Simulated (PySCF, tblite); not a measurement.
# C₃H₈N₂: protonation, NMR shifts

Wanted: protonation, NMR shifts for C₃H₈N₂ (`C1CNNC1`).

Computed with tblite 0.8.0 and PySCF 2.14.0 and routines of our own; the level stands in each step. Atoms count from 0.

## (1) The system as given

13 atoms, charge 0, multiplicity 1; geometry from: start built from the parent or by distance geometry.

## (2) Geometry optimisation with GFN2-xTB

Job settings and geometry (Å):

```
{"job": {"kind": "relax", "xc": "GFN2-xTB", "basis": "xTB"}, "charge": 0, "multiplicity": 1}
C      0.491900     0.909400    -0.177500
C      1.181500    -0.405000    -0.031600
N      0.158100    -1.380000     0.341500
N     -1.022700    -0.869300    -0.389000
C     -1.004000     0.561200    -0.192200
H      0.777300     1.404800    -1.109000
H      0.691700     1.594500     0.653700
H      1.682300    -0.702900    -0.943800
H      1.977500    -0.379000     0.760800
H     -0.011000    -1.353800     1.357900
H     -1.905500    -1.292300    -0.042900
H     -1.534300     1.061900    -1.020600
H     -1.491700     0.851300     0.757200
```

Launch:

```sh
$ OMP_NUM_THREADS=1 python redox_run.py task.json out
```

This one command runs all jobs of the session in turn.

The log of the run:

```text
step      E/eV     max force
  0    -443.55054    2.050
  1    -443.64995    0.543
  2    -443.66564    0.443
  3    -443.68090    0.311
  4    -443.69005    0.281
  5    -443.69817    0.188
  6    -443.70097    0.146
  7    -443.70246    0.100
  8    -443.70333    0.080
  9    -443.70410    0.075
 10    -443.70480    0.089
 11    -443.70558    0.086
 12    -443.70642    0.086
 13    -443.70723    0.070
 14    -443.70794    0.082
 15    -443.70862    0.084
 16    -443.70930    0.086
 17    -443.70992    0.065
 18    -443.71035    0.044
 19    -443.71058    0.035
 20    -443.71071    0.027
 21    -443.71081    0.026
 22    -443.71091    0.030
 23    -443.71101    0.032
 24    -443.71110    0.029
 25    -443.71117    0.020
 26    -443.71120    0.011
 27    -443.71121    0.012
 28    -443.71122    0.011
 29    -443.71124    0.012
 30    -443.71125    0.009
```

Hardware: 1 thread of Intel Xeon 6975P-C, shared host.

The steps of the relaxation:

```
step  energy from step 0 (eV)  largest force (eV/Å)
   0                   0.0000                2.0504
   1                  -0.0994                0.5434
   2                  -0.1151                0.4428
   3                  -0.1304                0.3115
   4                  -0.1395                0.2811
   5                  -0.1476                0.1879
   6                  -0.1504                0.1462
   7                  -0.1519                0.0996
   8                  -0.1528                0.0802
   9                  -0.1536                0.0752
  10                  -0.1543                0.0887
  11                  -0.1550                0.0857
  12                  -0.1559                0.0858
  13                  -0.1567                0.0700
  14                  -0.1574                0.0817
  15                  -0.1581                0.0841
  16                  -0.1588                0.0864
  17                  -0.1594                0.0649
  18                  -0.1598                0.0442
  19                  -0.1600                0.0348
  20                  -0.1602                0.0269
  21                  -0.1603                0.0257
  22                  -0.1604                0.0298
  23                  -0.1605                0.0319
  24                  -0.1606                0.0290
  25                  -0.1606                0.0202
  26                  -0.1607                0.0112
  27                  -0.1607                0.0122
  28                  -0.1607                0.0107
  29                  -0.1607                0.0123
  30                  -0.1607                0.0093
```

Close pairs (by a distance rule), those that changed most:

```
  bond  before (Å)  after (Å)  change (Å)
 C0–C1       1.491      1.550      +0.059
 N2–N3       1.479      1.423      -0.056
 C1–H8       1.123      1.089      -0.035
N3–H10       1.038      1.015      -0.024
 N3–C4       1.444      1.462      +0.018
C4–H11       1.104      1.090      -0.014
 C1–H7       1.082      1.092      +0.009
 C0–H6       1.096      1.089      -0.006
```

The final coordinates are the input of the step that follows.

## (3) Infrared spectrum with GFN2-xTB

Job settings and geometry (Å):

```
{"job": {"kind": "ir", "xc": "GFN2-xTB", "basis": "xTB"}, "charge": 0, "multiplicity": 1}
C      0.484089     0.948839    -0.168048
C      1.183934    -0.425186    -0.009370
N      0.136445    -1.364654     0.363881
N     -0.965795    -0.875487    -0.391531
C     -1.006498     0.571581    -0.185102
H      0.784618     1.432858    -1.093894
H      0.714648     1.614920     0.662446
H      1.588204    -0.755634    -0.967980
H      1.979666    -0.420665     0.733549
H     -0.046689    -1.263631     1.372780
H     -1.819672    -1.350324    -0.118183
H     -1.556590     1.036849    -1.002642
H     -1.485139     0.851506     0.768640
```

The log of the run:

```text
mode    cm-1     km/mol
  1     106.5      1.54
  2     320.1     11.91
  3     609.0     23.17
  4     652.3      2.80
  5     814.2      2.08
  6     881.1     47.61
  7     921.8     33.00
  8     955.4      6.76
  9     985.7     43.46
 10     995.3      5.87
 11    1025.2     21.93
 12    1075.5     11.96
 13    1117.0      3.47
 14    1117.9      5.27
 15    1181.2      6.48
 16    1199.2      3.16
 17    1205.3      3.91
 18    1257.1      1.82
 19    1283.1      3.60
 20    1291.2     12.68
 21    1336.8      3.55
 22    1402.8      7.82
 23    1467.5      1.01
 24    1480.9      1.40
 25    1498.1      1.01
 26    2822.1    102.62
 27    2978.8     14.62
 28    2996.3     34.82
 29    3001.7     39.20
 30    3013.3     60.93
 31    3029.0     35.51
 32    3117.6     79.56
 33    3380.0     13.29
ZPE 302.172  H(298)-E 317.174  G(298)-E 229.648 kJ/mol  S 293.56 J/(mol K)
```

The strongest bands and the atoms that carry them (share of the mass-weighted mode):

```
cm⁻¹  km/mol                               atoms
 881    47.6                   H10 32 %, C4 14 %
 986    43.5  N2 28 %, C1 15 %, N3 13 %, H9 12 %
2822   102.6                            H12 93 %
2996    34.8                            H11 84 %
3002    39.2                    H6 67 %, H8 11 %
3013    60.9                    H8 79 %, H6 12 %
3029    35.5                             H5 88 %
3118    79.6                             H9 93 %
```

## (4) Optimising the geometry at B3LYP/6-31G*

Settings changed since step 3:

```diff
@@ -1,2 +1,2 @@
-{"job": {"kind": "ir", "xc": "GFN2-xTB", "basis": "xTB"}, "charge": 0, "multiplicity": 1}
+{"job": {"xc": "B3LYP", "basis": "6-31G*", "grid": 1, "kind": "geom"}, "charge": 0, "multiplicity": 1}
 C      0.484089     0.948839    -0.168048
```

The log of the run:

```text
step   0  E = -228.57824638  max force = 0.016469
step   1  E = -228.57948713  max force = 0.001494
step   2  E = -228.57953768  max force = 0.000312
step   3  E = -228.57954511  max force = 0.000138
optimisation converged
```

Run time: 11 s. Hardware: 1 thread of Intel Xeon 6975P-C, shared host; peak memory 0.4 GiB.

Step by step:

```
step  energy from step 0 (eV)  largest force component (eV/Å)
   0                   0.0000                          0.8469
   1                  -0.0338                          0.0768
   2                  -0.0351                          0.0160
   3                  -0.0353                          0.0071
```

Distances of close pairs at the start and the end, largest changes first:

```
 bond  before (Å)  after (Å)  change (Å)
N2–N3       1.423      1.445      +0.023
C1–N2       1.456      1.473      +0.017
C0–C1       1.550      1.561      +0.011
N3–C4       1.462      1.473      +0.011
C0–C4       1.538      1.548      +0.011
C0–H5       1.087      1.094      +0.007
C1–H8       1.089      1.094      +0.005
C0–H6       1.089      1.094      +0.005
```

The next job starts from the end point, and lists it.

```
                         at the end point                value
  point group (found at 0.08 Å tolerance)                   C1
rotational constants (GHz, main isotopes)  7.108, 7.031, 4.055
                        dipole moment (D)                 2.16
```

## (5) Harmonic vibrations (C₃H₈N₂): B3LYP/6-31G*

Job settings and geometry (Å):

```
{"job": {"xc": "B3LYP", "basis": "6-31G*", "grid": 2, "kind": "hessian"}, "charge": 0, "multiplicity": 1}
C      0.485066     0.948379    -0.197857
C      1.192361    -0.430023    -0.002924
N      0.134396    -1.384597     0.370651
N     -0.965963    -0.883103    -0.421280
C     -1.015024     0.566855    -0.165292
H      0.764857     1.405159    -1.151805
H      0.731351     1.658786     0.597427
H      1.639630    -0.767556    -0.942191
H      1.967554    -0.420061     0.768684
H     -0.072811    -1.202464     1.365463
H     -1.813175    -1.373406    -0.143617
H     -1.608782     1.070951    -0.934644
H     -1.449645     0.813504     0.821570
```

The log of the run:

```text
coarse grid: 10344 points
cycle   1  E = -228.5798254192  dE =  4.688e-01  |g| = 3.763e-01  |ddm| = 3.215e+00
cycle   2  E = -228.5748864072  dE =  4.939e-03  |g| = 4.153e-01  |ddm| = 1.001e+00
cycle   3  E = -228.6179114389  dE = -4.303e-02  |g| = 6.110e-02  |ddm| = 5.358e-01
cycle   4  E = -228.6186416143  dE = -7.302e-04  |g| = 1.559e-02  |ddm| = 6.241e-02
cycle   5  E = -228.6186832452  dE = -4.163e-05  |g| = 7.497e-03  |ddm| = 2.036e-02
cycle   6  E = -228.6186955516  dE = -1.231e-05  |g| = 8.531e-04  |ddm| = 7.002e-03
cycle   7  E = -228.6186957135  dE = -1.618e-07  |g| = 3.310e-04  |ddm| = 1.347e-03
final grid: 98584 points
cycle   8  E = -228.5795217387  dE = -2.166e-05  |g| = 6.250e-03  |ddm| = 1.899e-02
cycle   9  E = -228.5795166402  dE =  5.098e-06  |g| = 7.819e-03  |ddm| = 1.502e-02
cycle  10  E = -228.5795320474  dE = -1.541e-05  |g| = 4.948e-04  |ddm| = 8.194e-03
cycle  11  E = -228.5795320912  dE = -4.383e-08  |g| = 1.984e-04  |ddm| = 5.288e-04
cycle  12  E = -228.5795320991  dE = -7.888e-09  |g| = 3.834e-05  |ddm| = 1.787e-04
cycle  13  E = -228.5795320994  dE = -3.055e-10  |g| = 8.745e-06  |ddm| = 4.272e-05
cycle  14  E = -228.5795320995  dE = -1.739e-11  |g| = 2.601e-06  |ddm| = 1.044e-05
converged SCF energy = -228.5795320995

mode    cm-1
  1     138.0
  2     374.2
  3     616.5
  4     673.6
  5     787.7
  6     861.1
  7     906.0
  8     925.5
  9     944.3
 10     960.5
 11    1057.8
 12    1066.4
 13    1106.6
 14    1162.5
 15    1233.1
 16    1267.2
 17    1276.8
 18    1309.2
 19    1341.0
 20    1375.5
 21    1444.2
 22    1502.3
 23    1517.3
 24    1530.9
 25    1547.2
 26    2947.2
 27    3077.2
 28    3086.5
 29    3098.8
 30    3117.3
 31    3137.1
 32    3266.6
 33    3520.8
ZPE 312.089  H(298)-E 326.739  G(298)-E 239.932 kJ/mol  S 291.15 J/(mol K)
```

It took 1.9 min on 1 thread of Intel Xeon 6975P-C, shared host; peak memory 1.3 GiB.

Zero-point energy 312.09 kJ/mol (xTB gave 302.17).

## (6) Single point (C₃H₈N₂): B3LYP-D3(BJ)/def2-TZVP

Geometry: B3LYP/6-31G*.

Settings changed since step 5:

```diff
@@ -1,2 +1,2 @@
-{"job": {"xc": "B3LYP", "basis": "6-31G*", "grid": 2, "kind": "hessian"}, "charge": 0, "multiplicity": 1}
+{"job": {"kind": "sp", "xc": "B3LYP", "basis": "def2-TZVP", "d3": "d3bj", "grid": 2}, "charge": 0, "multiplicity": 1}
 C      0.485066     0.948379    -0.197857
```

The log of the run:

```text
coarse grid: 10344 points
cycle   1  E = -228.6627097010  dE =  4.443e-01  |g| = 3.849e-01  |ddm| = 2.549e+00
cycle   2  E = -228.6497753259  dE =  1.293e-02  |g| = 4.579e-01  |ddm| = 1.192e+00
cycle   3  E = -228.7001352545  dE = -5.036e-02  |g| = 7.691e-02  |ddm| = 7.069e-01
cycle   4  E = -228.7012230991  dE = -1.088e-03  |g| = 2.307e-02  |ddm| = 8.709e-02
cycle   5  E = -228.7013134292  dE = -9.033e-05  |g| = 1.069e-02  |ddm| = 3.133e-02
cycle   6  E = -228.7013374435  dE = -2.401e-05  |g| = 1.184e-03  |ddm| = 9.528e-03
cycle   7  E = -228.7013377621  dE = -3.186e-07  |g| = 4.377e-04  |ddm| = 1.702e-03
final grid: 98584 points
cycle   8  E = -228.6941774880  dE = -5.949e-05  |g| = 6.519e-03  |ddm| = 7.161e-02
cycle   9  E = -228.6941703600  dE =  7.128e-06  |g| = 8.446e-03  |ddm| = 1.583e-02
cycle  10  E = -228.6941875166  dE = -1.716e-05  |g| = 7.885e-04  |ddm| = 9.414e-03
cycle  11  E = -228.6941876279  dE = -1.113e-07  |g| = 2.984e-04  |ddm| = 9.314e-04
cycle  12  E = -228.6941876444  dE = -1.649e-08  |g| = 9.041e-05  |ddm| = 2.985e-04
cycle  13  E = -228.6941876460  dE = -1.615e-09  |g| = 1.161e-05  |ddm| = 8.304e-05
converged SCF energy = -228.6941876460
```

Run time: 8.4 s. Hardware: 1 thread of Intel Xeon 6975P-C, shared host; peak memory 0.64 GiB.

## (7) Optimising the geometry with GFN2-xTB

This step treats C3H9N2+, `C1CN[NH2+]C1`.

Job settings and geometry (Å):

```
{"job": {"kind": "relax", "xc": "GFN2-xTB", "basis": "xTB"}, "charge": 1, "multiplicity": 1}
C      0.501300     0.942300    -0.203100
C      1.181600    -0.421400    -0.025900
N      0.151800    -1.392200     0.373800
N     -0.968500    -0.868500    -0.441900
C     -1.018200     0.563000    -0.154000
H      0.753900     1.403400    -1.160600
H      0.731800     1.664600     0.586400
H      1.651100    -0.758500    -0.937200
H      1.976600    -0.426900     0.767500
H     -0.082200    -1.205100     1.370800
H     -1.820100    -1.377400    -0.150500
H     -1.617200     1.064200    -0.934800
H     -1.460800     0.815800     0.838200
H      1.064400    -1.707000     0.719300
```

The log of the run:

```text
step      E/eV     max force
  0    -443.39489    3.241
  1    -443.74494    3.140
  2    -444.41086    3.193
  3    -444.75900    3.065
  4    -445.20111    2.308
  5    -445.48217    1.540
  6    -445.66571    1.373
  7    -445.79865    1.393
  8    -445.85051    0.586
  9    -445.88563    0.514
 10    -445.90215    0.407
 11    -445.91162    0.237
 12    -445.91951    0.240
 13    -445.92445    0.207
 14    -445.92839    0.172
 15    -445.93185    0.131
 16    -445.93454    0.108
 17    -445.93616    0.109
 18    -445.93734    0.098
 19    -445.93859    0.110
 20    -445.94015    0.114
 21    -445.94197    0.116
 22    -445.94380    0.104
 23    -445.94550    0.095
 24    -445.94702    0.090
 25    -445.94825    0.080
 26    -445.94912    0.081
 27    -445.94980    0.072
 28    -445.95042    0.067
 29    -445.95094    0.055
 30    -445.95124    0.034
 31    -445.95138    0.024
 32    -445.95145    0.018
 33    -445.95151    0.017
 34    -445.95156    0.014
 35    -445.95158    0.013
 36    -445.95159    0.009
```

Hardware: 1 thread of Intel Xeon 6975P-C, shared host.

Step by step: (not every step is listed)

```
step  energy from step 0 (eV)  largest force (eV/Å)
   0                   0.0000                3.2414
   1                  -0.3501                3.1404
   2                  -1.0160                3.1932
   3                  -1.3641                3.0650
   4                  -1.8062                2.3082
   5                  -2.0873                1.5401
   6                  -2.2708                1.3727
   7                  -2.4038                1.3930
   8                  -2.4556                0.5860
  10                  -2.5073                0.4066
  12                  -2.5246                0.2402
  14                  -2.5335                0.1718
  16                  -2.5397                0.1076
  18                  -2.5425                0.0984
  20                  -2.5453                0.1138
  22                  -2.5489                0.1035
  24                  -2.5521                0.0901
  26                  -2.5542                0.0806
  28                  -2.5555                0.0673
  30                  -2.5564                0.0341
  31                  -2.5565                0.0237
  32                  -2.5566                0.0185
  33                  -2.5566                0.0173
  34                  -2.5567                0.0145
  35                  -2.5567                0.0131
  36                  -2.5567                0.0088
```

Distances of close pairs at the start and the end, largest changes first:

```
  bond  before (Å)  after (Å)  change (Å)
 N2–N3       1.481      1.426      -0.055
 C1–H8       1.123      1.088      -0.035
 C0–C4       1.567      1.539      -0.028
 C1–N2       1.471      1.494      +0.024
C4–H12       1.115      1.097      -0.019
N3–H10       1.034      1.016      -0.018
C4–H11       1.104      1.088      -0.016
 C1–H7       1.079      1.089      +0.010
```

The next job starts from the end point, and lists it.

## (8) Harmonic vibrations with GFN2-xTB

Job settings and geometry (Å):

```
{"job": {"kind": "ir", "xc": "GFN2-xTB", "basis": "xTB"}, "charge": 1, "multiplicity": 1}
C      0.479194     0.991864    -0.196457
C      1.271254    -0.301778     0.040682
N      0.228923    -1.274404     0.488324
N     -0.899803    -0.907492    -0.302804
C     -0.991267     0.539324    -0.184968
H      0.750046     1.432919    -1.151507
H      0.665289     1.730652     0.579423
H      1.698881    -0.670600    -0.891021
H      2.054778    -0.201434     0.789294
H      0.082688    -1.171046     1.512159
H     -1.749837    -1.397225    -0.038823
H     -1.555700     0.920353    -1.033507
H     -1.490907     0.853287     0.739724
H      0.501853    -2.248036     0.297486
```

The log of the run:

```text
mode    cm-1     km/mol
  1      37.8      2.11
  2     260.7     11.63
  3     575.8     49.54
  4     626.8      4.95
  5     807.7      9.36
  6     840.7     48.03
  7     885.2     49.09
  8     927.0      9.51
  9     953.5      4.37
 10     975.2      6.91
 11     998.5      4.14
 12    1066.0      6.00
 13    1078.6     10.99
 14    1105.9      1.85
 15    1144.6      5.63
 16    1164.1      3.60
 17    1195.9      4.11
 18    1201.8      4.19
 19    1240.5     16.98
 20    1279.2      5.68
 21    1300.7      6.96
 22    1306.9     28.59
 23    1331.5     32.32
 24    1432.9      7.96
 25    1461.7     67.08
 26    1466.6     11.19
 27    1487.0      5.60
 28    2923.1     31.74
 29    3001.2     11.42
 30    3031.3      1.90
 31    3037.9      0.40
 32    3040.0      0.60
 33    3048.2      1.70
 34    3062.0      0.30
 35    3198.9     50.09
 36    3368.3     10.65
ZPE 334.139  H(298)-E 349.984  G(298)-E 260.518 kJ/mol  S 300.07 J/(mol K)
```

Which atoms move in the most intense modes:

```
cm⁻¹  km/mol                                 atoms
 576    49.5   N3 26 %, N2 19 %, H10 12 %, H9 12 %
 841    48.0           H10 25 %, N2 12 %, H11 11 %
 885    49.1  H13 17 %, H9 12 %, N2 12 %, H10 10 %
1307    28.6            H12 30 %, C4 14 %, H9 13 %
1332    32.3           H10 29 %, H12 21 %, N3 10 %
1462    67.1                     H13 43 %, H9 42 %
2923    31.7                              H12 92 %
3199    50.1                              H13 94 %
```

(Part 1 of 4 ends here.)
